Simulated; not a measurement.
Atom: iodine atom, I (charge 0, doublet).

Property: ionisation energy (to the triplet state of charge +1; each state is the SCF solution reached for its spin), in eV. Correlated levels leave the core frozen unless marked. UHF or UKS for open shells. Spin-orbit coupling is left out. Frozen are the shells of the preceding noble gas and the d and f shells that filled before the atom's block. Past Kr the def2 sets carry scalar-relativistic core potentials. CBS marks a two-point X^-3 extrapolation of the correlation energy; Hartree-Fock from the larger set.

| level | program | ionisation energy (eV) |
|---|---|---|
| PBE/def2-TZVPD | unnamed code | 10.51 |
| r2SCAN/def2-TZVPD | unnamed code | 10.54 |
| wB97M-V/def2-TZVPD | unnamed code | 10.49 |
| MP2/def2-SVPD | unnamed code | 10.14 |
| MP2/CBS(def2-TZVPPD,def2-QZVPPD) | unnamed code | 10.48 |

**Question.** Predict the CCSD(T)/CBS(def2-TZVPPD,def2-QZVPPD) result.

**Answer.** 10.59 eV
